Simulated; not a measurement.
How the smallest direct gap on the k points sampled of antiferromagnetic (type II) rock-salt NiO moves with the method

No measured value is used here.

Q: Put these levels in order of the smallest direct gap on the k points sampled that they give for antiferromagnetic (type II) rock-salt NiO, smallest first: LDA, PBE, RPBE, r²SCAN.

A: LDA (0.62 eV), PBE (1.14 eV), RPBE (1.23 eV), r²SCAN (2.59 eV)

Computed values are for a static lattice. Spin-polarised runs: LDA (opposed moments), RPBE (opposed moments), r²SCAN (opposed moments), PBE (opposed moments). Values are at the measured cell. Cutoffs differ between the levels. The program's density-functional and Hartree–Fock values are scalar-relativistic unless marked +SOC, with PAW data made under PBE.
